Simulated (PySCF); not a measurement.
Gas-phase reaction: 4 (CH₃)₃Si → 2 Si₂H₆ + 3 C₄H₈ (1-butene)

Computed with PySCF and rigid-rotor harmonic-oscillator thermochemistry at 1 bar. S°(298 K) at PBE0/def2-TZVP differs from the NASA 1993 table for C₄H₈ (1-butene) (-15 J/mol/K); whether the harmonic model or the table's entry is off was not settled. † marks an energy on the PBE0/def2-TZVP geometry and frequencies; other levels use their own. MP2 and CCSD(T) freeze the core. 6-31G* has spherical d functions here. Open shells (unrestricted): (CH₃)₃Si (multiplicity 2); the rest are closed-shell singlets. B3LYP is the form with VWN-RPA correlation. (CH₃)₃Si: computed as isolated molecules; such fragments, hydroxides, amides, oligomers or adducts are transient or little studied in the gas. MP2 isn't extrapolated to the basis-set limit; its ΔH°(298 K) is 13.0 kJ in def2-SVP and 88.2 kJ in def2-TZVPP. CCSD(T) isn't extrapolated to the basis-set limit. The harmonic model lacks anharmonicity and excited electronic states, which grow with temperature; levels with a mode under 35 cm⁻¹ are left out. Internal rotation in (CH₃)₃Si, Si₂H₆, C₄H₈ (1-butene) is treated as a harmonic vibration of one conformer, which makes the entropy rough.

```csv
level,"ΔE electronic, kJ","ΔH°(298 K), kJ","ΔS°(298 K), J/K","ΔG°(2500 K), kJ"
B3LYP/6-31G*,46,-4,72,-130
BLYP/def2-TZVP†,51,5,77,-124
CCSD(T)/def2-SVP†,-7,-54,77,-182
HF/6-31G*,125,81,79,-52
M06-2X/def2-TZVP†,141,95,77,-34
MP2/def2-TZVPP†,135,88,77,-41
PBE0/def2-QZVP†,156,109,77,-20
PBE0/def2-TZVP,145,98,77,-30
r2SCAN/def2-TZVP†,176,129,77,0
LDA/def2-TZVP†,117,70,77,-58
```
ΔH° is lowest at CCSD(T)/def2-SVP† and highest at r2SCAN/def2-TZVP†. No reference value is set beside these.
